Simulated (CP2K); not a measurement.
# One shape, several levels: quartet C2H6B

We compute a comparison of 4 runs (AM1, PM3, PM6, GFN1-xTB) of quartet C2H6B. 

The calculation is run with CP2K 2026.2.

2 further runs of the same task are left out: 1 that didn't finish, 1 set aside as unsound or not needed.

## (1) The structure to begin with

C2H6B has 9 atoms, charge 0, and is taken as a quartet. As SMILES of the parent species, `[CH2]BC`. The coordinates come from a PBE0-D4/def2-TZVP relaxation. This is one conformer, not always the lowest. That shape belongs to the parent species and isn't relaxed for this state.

Bond lengths: C1–B2 1.531 Å, B2–C3 1.561 Å, C1–H4 1.088 Å, C1–H5 1.087 Å, B2–H6 1.202 Å, C3–H7 1.092 Å, C3–H8 1.097 Å, C3–H9 1.097 Å. Some angles: C1–B2–C3 122.9°, C1–B2–H6 118.3°, C3–B2–H6 118.8°, B2–C1–H4 122.7°, B2–C1–H5 123.3°, B2–C3–H7 115.2°, B2–C3–H8 109.8°, B2–C3–H9 110.0°, H4–C1–H5 113.9°, H7–C3–H8 108.4°.

## (2) A single-point energy at AM1 (run 1)

File molecule.inp:

```
&GLOBAL
    PROJECT molecule
    RUN_TYPE ENERGY
    PRINT_LEVEL MEDIUM
&END GLOBAL
&FORCE_EVAL
    METHOD QUICKSTEP
    &DFT
        MULTIPLICITY 4
        SPIN_POLARIZED T
        &QS
            METHOD AM1
            EPS_DEFAULT 1.0E-10
            &SE
                &COULOMB
                    CUTOFF [angstrom] 50
                    RC_RANGE [angstrom] 0
                &END COULOMB
                &EXCHANGE
                    CUTOFF [angstrom] 50
                    RC_RANGE [angstrom] 0
                &END EXCHANGE
            &END SE
        &END QS
        &POISSON
            PERIODIC NONE
            POISSON_SOLVER ANALYTIC
        &END POISSON
        &SCF
            SCF_GUESS ATOMIC
            EPS_SCF 1.0E-07
            MAX_SCF 150
            &DIAGONALIZATION
                ALGORITHM STANDARD
            &END DIAGONALIZATION
            &MIXING
                METHOD DIRECT_P_MIXING
                ALPHA 0.4
            &END MIXING
        &END SCF
        &PRINT
            &MOMENTS
                PERIODIC F
                REFERENCE COM
                MAX_MOMENT 1
            &END MOMENTS
            &MO ON
                ENERGIES T
                OCCUPATION_NUMBERS T
                NDIGITS 6
                &EACH
                    QS_SCF 0
                &END EACH
                ADD_LAST NUMERIC
            &END MO
            &HIRSHFELD OFF
            &END HIRSHFELD
        &END PRINT
    &END DFT
    &SUBSYS
        &CELL
            ABC 15 15.4 15.2
            PERIODIC NONE
        &END CELL
        &COORD
            C      6.565150     8.433500     6.416850
            B      7.597050     8.231000     7.529450
            C      7.930250     6.830100     8.132150
            H      5.998650     7.611800     5.982550
            H      6.330750     9.405100     5.989750
            H      8.174350     9.196800     7.953350
            H      7.368750     5.994900     7.707850
            H      9.001350     6.621000     8.016750
            H      7.769450     6.841000     9.217450
        &END COORD
    &END SUBSYS
&END FORCE_EVAL
```

Command:

```sh
$ OMP_NUM_THREADS=1 cp2k.psmp -i molecule.inp -o molecule.out
```

What it wrote:

```text
CP2K| version string:                                       CP2K version 2026.2
[...]
 GLOBAL| Method name                                                        CP2K
[...]
 GLOBAL| Run type                                                         ENERGY
[...]
                             - Atoms:                                          9
[...]
                             - Spherical basis functions:                     18
[...]
 Number of electrons:                                                         10
[...]
     1 P_Mix/Diag. 0.40E+00    0.0     0.60391701        -9.6522343714 -9.65E+00
[...]
    71 DIIS/Diag.  0.77E-07    0.0     0.00000010       -14.7455576039 -8.88E-14
  *** SCF run converged in    71 steps ***
  Core-core repulsion energy [eV]:                            772.37715538797420
  Core Hamiltonian energy [eV]:                              -600.10274162858389
  Two-electron integral energy [eV]:                        -1147.04288379640957
  Electronic energy [eV]:                                   -1173.62418352678878
  Total energy [eV]:                                         -401.24702813881453
  Atomic reference energy [eV]:                               407.98904413216860
  Heat of formation [kcal/mol]:                               155.47459461639255
[...]
 SE_DIPOLE| Moment [Debye]          0.19267853       0.37773425       0.13570660
 SE_DIPOLE| Derivative [a.u.]       0.00000000       0.00000000       0.00000000
 ENERGY| Total FORCE_EVAL ( QS ) energy [hartree]            -14.745557603904746
[...]
```

Wall time 0.3 s (1 thread of Arm Neoverse V2, shared host).

## (3) A single-point energy at PM3 (run 2)

File run.inp:

```
&GLOBAL
  PROJECT run
  RUN_TYPE ENERGY
  PRINT_LEVEL MEDIUM
&END GLOBAL

&FORCE_EVAL
  METHOD Quickstep
  &DFT
    MULTIPLICITY 4
    UNRESTRICTED_KOHN_SHAM T
    &QS
      METHOD PM3
      EPS_DEFAULT 1.0E-10
      &SE
        &COULOMB
          CUTOFF [angstrom] 50
          RC_RANGE [angstrom] 0
        &END COULOMB
        &EXCHANGE
          CUTOFF [angstrom] 50
          RC_RANGE [angstrom] 0
        &END EXCHANGE
      &END SE
    &END QS
    ! isolated system
    &POISSON
      PERIODIC NONE
      POISSON_SOLVER ANALYTIC
    &END POISSON
    &SCF
      SCF_GUESS ATOMIC
      EPS_SCF 1.0E-07
      MAX_SCF 40
      &OT
        MINIMIZER DIIS
        PRECONDITIONER FULL_SINGLE_INVERSE
      &END OT
      &OUTER_SCF
        EPS_SCF 1.0E-07
        MAX_SCF 5
      &END OUTER_SCF
    &END SCF
    &PRINT
      &MOMENTS
        PERIODIC F
        REFERENCE COM
        MAX_MOMENT 1
      &END MOMENTS
      &MO_CUBES
        NLUMO 1
        NHOMO -1
        WRITE_CUBE F
      &END MO_CUBES
      &HIRSHFELD OFF
      &END HIRSHFELD
    &END PRINT
  &END DFT
  &SUBSYS
    &CELL
      ABC 15 15.4 15.2
      PERIODIC NONE
    &END CELL
    &COORD
      UNIT bohr
      C     -1.5875589     1.4046334    -1.9341347
      B      0.3624495     1.0219639     0.1683746
      C      0.9921062    -1.6253534     1.3073125
      H     -2.6580888    -0.1481545    -2.7548427
      H     -2.0305107     3.2406913    -2.7412367
      H      1.4533884     2.8470614     0.9694295
      H     -0.0689750    -3.2036527     0.5055017
      H      3.0161919    -2.0204952     1.0892381
      H      0.6882383    -1.6047554     3.3582323
    &END COORD
    &TOPOLOGY
      &CENTER_COORDINATES
      &END CENTER_COORDINATES
    &END TOPOLOGY
  &END SUBSYS
&END FORCE_EVAL
```

Command:

```sh
$ OMP_NUM_THREADS=1 cp2k.psmp run.inp > run.out
```

What it wrote:

```text
CP2K| version string:                                       CP2K version 2026.2
[...]
 GLOBAL| Method name                                                        CP2K
[...]
 GLOBAL| Run type                                                         ENERGY
[...]
                             - Atoms:                                          9
[...]
                             - Spherical basis functions:                     18
[...]
 Number of electrons:                                                         10
[...]
     1 OT DIIS     0.80E-01    0.0     0.17250722       -10.9323609406 -1.09E+01
[...]
    13 OT DIIS     0.80E-01    0.0     0.00000007       -14.0263759879 -5.46E-12
  *** SCF run converged in    13 steps ***
  Core-core repulsion energy [eV]:                            758.93034600701992
  Core Hamiltonian energy [eV]:                              -557.07595306644271
  Two-electron integral energy [eV]:                        -1167.06298812764453
  Electronic energy [eV]:                                   -1140.60744713026520
  Total energy [eV]:                                         -381.67710112324511
  Atomic reference energy [eV]:                               387.27122213216859
  Heat of formation [kcal/mol]:                               129.00350532463483
[...]
 SE_DIPOLE| Moment [Debye]         -0.36227567      -0.30305493      -0.32067097
 SE_DIPOLE| Derivative [a.u.]       0.00000000       0.00000000       0.00000000
 *** WARNING in qs_scf_post_se.F:140 :: Printing of MO cube files not ***
 *** implemented for Semi-Empirical method.                           ***
 ENERGY| Total FORCE_EVAL ( QS ) energy [hartree]            -14.026375987904196
[...]
```

Wall time 1.2 s (1 thread of Arm Neoverse V2, shared host).

## (4) A single-point energy at PM6 (run 3)

File job.inp:

```
&global
  project_name job
  run_type ENERGY
  print_level MEDIUM
&end global

&force_eval
  method QS
  &dft
    charge 0
    multiplicity 4
    lsd T
    &qs
      method PM6
      eps_default 1.0E-10
      &se
        &coulomb
          cutoff [angstrom] 50
          rc_range [angstrom] 0
        &end coulomb
        &exchange
          cutoff [angstrom] 50
          rc_range [angstrom] 0
        &end exchange
      &end se
    &end qs
    &poisson
      periodic NONE
      poisson_solver ANALYTIC
    &end poisson
    &scf
      scf_guess ATOMIC
      eps_scf 1.0E-07
      max_scf 100
      added_mos 8
      &diagonalization
        algorithm STANDARD
      &end diagonalization
      &mixing
        method DIRECT_P_MIXING
        alpha 0.4
      &end mixing
    &end scf
    &print
      &moments
        periodic F
        reference COM
        max_moment 1
      &end moments
      &mo ON
        energies T
        occupation_numbers T
        ndigits 6
        &each
          qs_scf 0
        &end each
        add_last NUMERIC
      &end mo
      &hirshfeld OFF
      &end hirshfeld
    &end print
  &end dft
  &subsys
    &cell
      abc [angstrom] 15 15.4 15.2
      periodic NONE
    &end cell
    &coord
      SCALED T
      C    0.43767667   0.54762987   0.42216118
      B    0.50647000   0.53448052   0.49535855
      C    0.52868333   0.44351299   0.53500987
      H    0.39991000   0.49427273   0.39358882
      H    0.42205000   0.61072078   0.39406250
      H    0.54495667   0.59719481   0.52324671
      H    0.49125000   0.38927922   0.50709539
      H    0.60009000   0.42993506   0.52741776
      H    0.51796333   0.44422078   0.60641118
    &end coord
  &end subsys
&end force_eval
```

Command:

```sh
$ OMP_NUM_THREADS=1 cp2k.psmp -i job.inp -o job.out
```

What it wrote:

```text
CP2K| version string:                                       CP2K version 2026.2
[...]
 GLOBAL| Method name                                                        CP2K
[...]
 GLOBAL| Run type                                                         ENERGY
[...]
                             - Atoms:                                          9
[...]
                             - Spherical basis functions:                     18
[...]
 Number of electrons:                                                         10
[...]
     1 P_Mix/Diag. 0.40E+00    0.0     0.61367260        -8.9645644993 -8.96E+00
[...]
    45 DIIS/Diag.  0.63E-07    0.0     0.00000008       -13.7650553410 -1.99E-13
  *** SCF run converged in    45 steps ***
  Core-core repulsion energy [eV]:                            778.81276478649875
  Core Hamiltonian energy [eV]:                              -587.24641700541952
  Two-electron integral energy [eV]:                        -1132.26510494465924
  Electronic energy [eV]:                                   -1153.37896947774925
  Total energy [eV]:                                         -374.56620469125039
  Atomic reference energy [eV]:                               381.68322113216851
  Heat of formation [kcal/mol]:                               164.12231105958429
[...]
 SE_DIPOLE| Moment [Debye]          0.17092013       0.27236226       0.13496429
 SE_DIPOLE| Derivative [a.u.]       0.00000000       0.00000000       0.00000000
 ENERGY| Total FORCE_EVAL ( QS ) energy [hartree]            -13.765055341020542
[...]
```

Wall time 0.28 s (1 thread of Arm Neoverse V2, shared host).

## (5) The energy at GFN1-xTB (run 4)

File job.inp:

```
&GLOBAL
 PROJECT_NAME job
 RUN_TYPE ENERGY
 PRINT_LEVEL MEDIUM
&END GLOBAL

&FORCE_EVAL
 METHOD Quickstep
 &DFT
  MULTIPLICITY 4
  UKS T
  ! Quickstep
  &QS
   METHOD XTB
   EPS_DEFAULT 1.0E-10
   &XTB
    GFN_TYPE 1
    CHECK_ATOMIC_CHARGES F
   &END XTB
  &END QS
  ! isolated system
  &POISSON
   PERIODIC NONE
   POISSON_SOLVER ANALYTIC
  &END POISSON
  ! self-consistent field
  &SCF
   SCF_GUESS ATOMIC
   EPS_SCF 1.0E-07
   MAX_SCF 40
   &OT
    MINIMIZER CG
    PRECONDITIONER FULL_SINGLE_INVERSE
   &END OT
   &OUTER_SCF
    EPS_SCF 1.0E-07
    MAX_SCF 10
   &END OUTER_SCF
  &END SCF
  ! extra output
  &PRINT
   &MOMENTS
    PERIODIC F
    REFERENCE COM
    MAX_MOMENT 1
   &END MOMENTS
   &MO_CUBES
    NLUMO 3
    NHOMO -1
    WRITE_CUBE F
   &END MO_CUBES
   &HIRSHFELD OFF
   &END HIRSHFELD
  &END PRINT
 &END DFT
 &SUBSYS
  ! vacuum box
  &CELL
   ABC 11 11.4 11.2
   PERIODIC NONE
  &END CELL
  &COORD
   C     -0.840100     0.743300    -1.023500
   B      0.191800     0.540800     0.089100
   C      0.525000    -0.860100     0.691800
   H     -1.406600    -0.078400    -1.457800
   H     -1.074500     1.714900    -1.450600
   H      0.769100     1.506600     0.513000
   H     -0.036500    -1.695300     0.267500
   H      1.596100    -1.069200     0.576400
   H      0.364200    -0.849200     1.777100
  &END COORD
  &TOPOLOGY
   &CENTER_COORDINATES
   &END CENTER_COORDINATES
  &END TOPOLOGY
 &END SUBSYS
&END FORCE_EVAL
```

Command:

```sh
$ OMP_NUM_THREADS=1 cp2k.psmp -i job.inp -o job.out
```

What it wrote:

```text
CP2K| version string:                                       CP2K version 2026.2
[...]
 GLOBAL| Method name                                                        CP2K
[...]
 GLOBAL| Run type                                                         ENERGY
[...]
                             - Atoms:                                          9
[...]
                             - Spherical basis functions:                     24
[...]
 Number of electrons:                                                         10
[...]
     1 OT CG       0.80E-01    0.0     0.00898006        -8.5402430697 -8.54E+00
[...]
    24 OT CG       0.20E+00    0.0     0.00000008        -8.5435733465 -8.12E-13
  *** SCF run converged in    24 steps ***
[...]
 TB_DIPOLE| Moment [Debye]          0.28279703       0.03276999       0.28965725
 TB_DIPOLE| Derivative [a.u.]       0.00000000       0.00000000       0.00000000
[...]
 ENERGY| Total FORCE_EVAL ( QS ) energy [hartree]             -8.543573346529705
[...]
```

Wall time 0.64 s (1 thread of Arm Neoverse V2, shared host).

## (6) Overview of the runs

```csv
run,level,iteration cap,solver,energy (Eh),dipole moment (D),HOMO energy (eV),heat of formation (kcal/mol),wall time
1,AM1,150,DIAG,-14.745558,0.45,-5.93,155.5,0.3 s
2,PM3,40,OT,-14.026376,0.57,–,129.0,1.2 s
3,PM6,100,DIAG,-13.765055,0.35,-5.08,164.1,0.28 s
4,GFN1-xTB,40,OT,-8.543573,0.41,-5.29,–,0.64 s
```

## (7) Summary of results

| quantity | value |
| --- | --- |
| run 4: total energy | -8.54357 Eh |
| run 4: dipole moment (from atomic charges alone) | 0.41 D |
| run 4: HOMO energy (highest over α and β) | -5.29 eV |
| run 4: dispersion energy | -5.06 kJ/mol |

The dipole moment (its size) runs from 0.35 D (PM6) to 0.57 D (PM3). The two dipoles point in opposite directions. Some of these are taken from atomic charges alone. Force-field and semi-empirical energies have zeros of their own, so their totals don't compare. All runs together took 2.4 s, the longest 1.2 s.
